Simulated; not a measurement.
in.yaml

```yaml
crystal:
  periodic: [false, false, false]
  atoms:
    - {symbol: C, position_ang: [0.000000, -0.932795, 1.886850]}
    - {symbol: Ga, position_ang: [0.000000, 0.371055, 0.454194]}
    - {symbol: Cl, position_ang: [0.000000, -0.357987, -1.596247]}
    - {symbol: H, position_ang: [0.000000, -1.960282, 2.243752]}
basis:
  gaussian: {orbitals: cc-pVDZ}
total_charge: 1
magnetization: {spin_polarized: false, initial_magnetization: 4}
hamiltonian: {xc: hf}
scf: {lower_state_search: off}
output: {forces: true, orbitals: {seedname: orbitals}}
```

```sh
$ dft run in.yaml --threads 1 --pin off --events-out ev --progress --plain --max-ram 2393MiB
```

(1) Roughly how long does this take on 1 thread of Arm Neoverse V2, shared host, and how much host memory?

```
these checks for a lower state are left out or cut short: stability, starts, cluster_reference, orbital_swaps, neighbouring_geometries, increment
695 factors; integrals over basis functions are off by at most 6.3e-4 eV
mean field evaluation 1: about -65868.5641 eV, gradient 1.7e1 eV
mean field evaluation 2: about -65868.6037 eV, gradient 1.7e1 eV
mean field evaluation 4: about -65870.6107 eV, gradient 2.9e0 eV
mean field evaluation 8: about -65871.4504 eV, gradient 1.1e0 eV
mean field evaluation 16: about -65871.5603 eV, gradient 2.0e-2 eV
mean field -65871.56027798 eV, -2420.7351908684 hartree, gradient 2.5e-6 eV, S^2 6.000000; 0 other end points of the search recorded, 0 dependent functions left out
the calculation of the forces begins
reference -65871.56027798 eV, -2420.7351908684 hartree; 29, 25 occupied and 35, 39 virtual orbitals, 695 factors
Total energy: -65871.56027798 eV, -2420.7351908684 hartree
Atom 0 at     0.000000    -0.932795     1.886850 Å, force     0.000000     0.166449    -0.610288 eV/Å
Atom 1 at     0.000000     0.371055     0.454194 Å, force    -0.000000     1.148990     4.103326 eV/Å
Atom 2 at     0.000000    -0.357987    -1.596247 Å, force     0.000000    -1.444838    -3.436687 eV/Å
Atom 3 at     0.000000    -1.960282     2.243752 Å, force    -0.000000     0.129399    -0.056352 eV/Å
Dipole moment:     0.000000    -0.084685    -0.367481 e Å
Checks for a lower state left out: stability, starts, cluster_reference, orbital_swaps, neighbouring_geometries, increment
```

Forces (eV/Å):
```
C    0.000  0.166 -0.610
Ga   0.000  1.149  4.103
Cl   0.000 -1.445 -3.437
H    0.000  0.129 -0.056
```

Answers

(1) 1.2 s wall and 0.2 GiB.
